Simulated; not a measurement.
# Molecular dynamics of CH2N2O2

Input:

```yaml
crystal:
  periodic: [false, false, false]
  atoms:
    - { symbol: "N", position_ang: [0.097165, -0.094056, -2.163435] }
    - { symbol: "N", position_ang: [0.626149, -0.687474, -2.939741] }
    - { symbol: O, position_ang: [-0.741262, 0.852862, 0.668372] }
    - { symbol: C, position_ang: [0.006105, -0.020914, 1.366785] }
    - { symbol: O, position_ang: [0.732881, -0.864685, 0.890073] }
    - { symbol: H, position_ang: [-0.573034, 0.662324, -0.285725] }
    - { symbol: H, position_ang: [-0.148003, 0.151843, 2.463771] }
basis:
  gaussian: { orbitals: def2-SVP }
hamiltonian:
  xc: pbe
md:
  timestep: 0.5
  n_steps: 150
  ensemble: nvt_langevin
  temperature: 50.0
  initial_velocities: maxwell_boltzmann
  seed: 426815
  friction: 0.02
  masses: [{ species: H, mass: 3.016 }]
scf:
  lower_state_search: "off"
```

Launched with:

```bash
$ dft run input.yaml --threads 1 --pin off --max-ram 2048MiB --backend cpu --events-out ev --progress --plain --runs-dir out
```

It starts from a relaxed structure.

Output, in part (one step line in 3, the closing report, with atoms numbered from 0):

```
md step     0: t =     0.00 fs  T =    42.9 K  F+E_penalty+E_count = -8129.28954892 eV  E_kin = 0.038778 eV  (17 SCF iters)
md step     3: t =     1.50 fs  T =    32.2 K  F+E_penalty+E_count = -8129.28612305 eV  E_kin = 0.029092 eV  (24 SCF iters)
md step     6: t =     3.00 fs  T =    26.9 K  F+E_penalty+E_count = -8129.27996139 eV  E_kin = 0.024305 eV  (24 SCF iters)
md step     9: t =     4.50 fs  T =    22.1 K  F+E_penalty+E_count = -8129.27740616 eV  E_kin = 0.019999 eV  (14 SCF iters)
md step    12: t =     6.00 fs  T =    32.4 K  F+E_penalty+E_count = -8129.28060333 eV  E_kin = 0.029274 eV  (24 SCF iters)
md step    15: t =     7.50 fs  T =    43.2 K  F+E_penalty+E_count = -8129.28525444 eV  E_kin = 0.039046 eV  (24 SCF iters)
md step    18: t =     9.00 fs  T =    37.3 K  F+E_penalty+E_count = -8129.28385939 eV  E_kin = 0.033765 eV  (24 SCF iters)
md step    21: t =    10.50 fs  T =    34.4 K  F+E_penalty+E_count = -8129.27941766 eV  E_kin = 0.031121 eV  (24 SCF iters)
md step    24: t =    12.00 fs  T =    24.7 K  F+E_penalty+E_count = -8129.27379228 eV  E_kin = 0.022359 eV  (25 SCF iters)
md step    27: t =    13.50 fs  T =    21.8 K  F+E_penalty+E_count = -8129.27021229 eV  E_kin = 0.019763 eV  (14 SCF iters)
md step    30: t =    15.00 fs  T =    26.8 K  F+E_penalty+E_count = -8129.27426291 eV  E_kin = 0.024227 eV  (24 SCF iters)
md step    33: t =    16.50 fs  T =    33.7 K  F+E_penalty+E_count = -8129.27921647 eV  E_kin = 0.030514 eV  (24 SCF iters)
md step    36: t =    18.00 fs  T =    31.5 K  F+E_penalty+E_count = -8129.27838681 eV  E_kin = 0.028470 eV  (24 SCF iters)
md step    39: t =    19.50 fs  T =    26.2 K  F+E_penalty+E_count = -8129.27423486 eV  E_kin = 0.023728 eV  (24 SCF iters)
md step    42: t =    21.00 fs  T =    18.6 K  F+E_penalty+E_count = -8129.27190176 eV  E_kin = 0.016865 eV  (25 SCF iters)
md step    45: t =    22.50 fs  T =    22.9 K  F+E_penalty+E_count = -8129.27424971 eV  E_kin = 0.020731 eV  (25 SCF iters)
md step    48: t =    24.00 fs  T =    31.2 K  F+E_penalty+E_count = -8129.27851854 eV  E_kin = 0.028257 eV  (24 SCF iters)
md step    51: t =    25.50 fs  T =    28.7 K  F+E_penalty+E_count = -8129.27795952 eV  E_kin = 0.025980 eV  (24 SCF iters)
md step    54: t =    27.00 fs  T =    26.6 K  F+E_penalty+E_count = -8129.27116238 eV  E_kin = 0.024074 eV  (24 SCF iters)
md step    57: t =    28.50 fs  T =    26.4 K  F+E_penalty+E_count = -8129.26626630 eV  E_kin = 0.023861 eV  (14 SCF iters)
md step    60: t =    30.00 fs  T =    30.1 K  F+E_penalty+E_count = -8129.26714001 eV  E_kin = 0.027267 eV  (24 SCF iters)
md step    63: t =    31.50 fs  T =    36.2 K  F+E_penalty+E_count = -8129.27233038 eV  E_kin = 0.032716 eV  (24 SCF iters)
md step    66: t =    33.00 fs  T =    42.1 K  F+E_penalty+E_count = -8129.27580657 eV  E_kin = 0.038130 eV  (24 SCF iters)
md step    69: t =    34.50 fs  T =    42.0 K  F+E_penalty+E_count = -8129.27125128 eV  E_kin = 0.037978 eV  (24 SCF iters)
md step    72: t =    36.00 fs  T =    37.2 K  F+E_penalty+E_count = -8129.26164605 eV  E_kin = 0.033703 eV  (24 SCF iters)
md step    75: t =    37.50 fs  T =    32.4 K  F+E_penalty+E_count = -8129.25586212 eV  E_kin = 0.029290 eV  (15 SCF iters)
md step    78: t =    39.00 fs  T =    38.9 K  F+E_penalty+E_count = -8129.26005818 eV  E_kin = 0.035221 eV  (25 SCF iters)
md step    81: t =    40.50 fs  T =    41.1 K  F+E_penalty+E_count = -8129.26360730 eV  E_kin = 0.037216 eV  (24 SCF iters)
md step    84: t =    42.00 fs  T =    43.9 K  F+E_penalty+E_count = -8129.26037123 eV  E_kin = 0.039764 eV  (24 SCF iters)
md step    87: t =    43.50 fs  T =    33.3 K  F+E_penalty+E_count = -8129.25147932 eV  E_kin = 0.030172 eV  (24 SCF iters)
md step    90: t =    45.00 fs  T =    28.9 K  F+E_penalty+E_count = -8129.24542456 eV  E_kin = 0.026120 eV  (25 SCF iters)
md step    93: t =    46.50 fs  T =    32.3 K  F+E_penalty+E_count = -8129.24776114 eV  E_kin = 0.029243 eV  (25 SCF iters)
md step    96: t =    48.00 fs  T =    39.5 K  F+E_penalty+E_count = -8129.25384832 eV  E_kin = 0.035697 eV  (24 SCF iters)
md step    99: t =    49.50 fs  T =    40.1 K  F+E_penalty+E_count = -8129.25749083 eV  E_kin = 0.036247 eV  (24 SCF iters)
md step   102: t =    51.00 fs  T =    41.9 K  F+E_penalty+E_count = -8129.25642139 eV  E_kin = 0.037870 eV  (24 SCF iters)
md step   105: t =    52.50 fs  T =    46.6 K  F+E_penalty+E_count = -8129.25771322 eV  E_kin = 0.042194 eV  (24 SCF iters)
md step   108: t =    54.00 fs  T =    54.8 K  F+E_penalty+E_count = -8129.26101958 eV  E_kin = 0.049546 eV  (24 SCF iters)
md step   111: t =    55.50 fs  T =    43.9 K  F+E_penalty+E_count = -8129.26079121 eV  E_kin = 0.039700 eV  (24 SCF iters)
md step   114: t =    57.00 fs  T =    40.7 K  F+E_penalty+E_count = -8129.26043087 eV  E_kin = 0.036823 eV  (24 SCF iters)
md step   117: t =    58.50 fs  T =    44.8 K  F+E_penalty+E_count = -8129.26072857 eV  E_kin = 0.040518 eV  (24 SCF iters)
md step   120: t =    60.00 fs  T =    40.9 K  F+E_penalty+E_count = -8129.25920617 eV  E_kin = 0.036991 eV  (24 SCF iters)
md step   123: t =    61.50 fs  T =    33.7 K  F+E_penalty+E_count = -8129.25313757 eV  E_kin = 0.030492 eV  (24 SCF iters)
md step   126: t =    63.00 fs  T =    32.0 K  F+E_penalty+E_count = -8129.24382048 eV  E_kin = 0.028948 eV  (24 SCF iters)
md step   129: t =    64.50 fs  T =    33.5 K  F+E_penalty+E_count = -8129.24076253 eV  E_kin = 0.030349 eV  (13 SCF iters)
md step   132: t =    66.00 fs  T =    38.5 K  F+E_penalty+E_count = -8129.24658968 eV  E_kin = 0.034844 eV  (24 SCF iters)
md step   135: t =    67.50 fs  T =    50.8 K  F+E_penalty+E_count = -8129.25535985 eV  E_kin = 0.045982 eV  (24 SCF iters)
md step   138: t =    69.00 fs  T =    60.1 K  F+E_penalty+E_count = -8129.25477488 eV  E_kin = 0.054391 eV  (24 SCF iters)
md step   141: t =    70.50 fs  T =    50.5 K  F+E_penalty+E_count = -8129.24366008 eV  E_kin = 0.045681 eV  (24 SCF iters)
md step   144: t =    72.00 fs  T =    42.2 K  F+E_penalty+E_count = -8129.23568961 eV  E_kin = 0.038165 eV  (24 SCF iters)
md step   147: t =    73.50 fs  T =    39.6 K  F+E_penalty+E_count = -8129.23720600 eV  E_kin = 0.035832 eV  (25 SCF iters)
md step   150: t =    75.00 fs  T =    45.1 K  F+E_penalty+E_count = -8129.24450302 eV  E_kin = 0.040833 eV  (24 SCF iters)
Total energy: -8129.24452387 eV, -298.7442260525 hartree
Atom 0 at     0.028627    -0.158694    -1.992504 Å, force    -0.100043     0.074290    -0.019523 eV/Å
Atom 1 at     0.532571    -0.616987    -2.868116 Å, force     0.128804    -0.125112    -0.165840 eV/Å
Atom 2 at    -0.702845     0.845956     0.624633 Å, force    -0.254769     0.120333     0.000906 eV/Å
Atom 3 at     0.044885     0.024220     1.359384 Å, force     0.697986    -0.817454    -0.428839 eV/Å
Atom 4 at     0.779311    -0.843449     0.916286 Å, force    -0.247308     0.249693     0.035820 eV/Å
Atom 5 at    -0.557629     0.543678    -0.304132 Å, force    -0.028736     0.169853    -0.096778 eV/Å
Atom 6 at    -0.072081     0.205814     2.435665 Å, force    -0.195933     0.328397     0.674254 eV/Å
Dipole moment:    -0.187193     0.180339    -0.197449 e Å
```

The run went to its last step. The mean temperature of the second half is 19 % below the set value. A run of 0.075 ps of so small a system gives no equilibrium averages.

The same pairs are bonded in the first frame and the last. Pairs count as bonded within 1.25 times the sum of covalent radii (0.12 Å more for H–H).

Last frame:

```xyz
7
Properties=species:S:1:pos:R:3
N 0.029 -0.159 -1.992
N 0.533 -0.617 -2.868
O -0.703 0.846 0.625
C 0.045 0.024 1.359
O 0.779 -0.843 0.916
H -0.558 0.544 -0.304
H -0.072 0.206 2.436
```

Run time: 7.2 min on 1 CPU thread of a shared host.
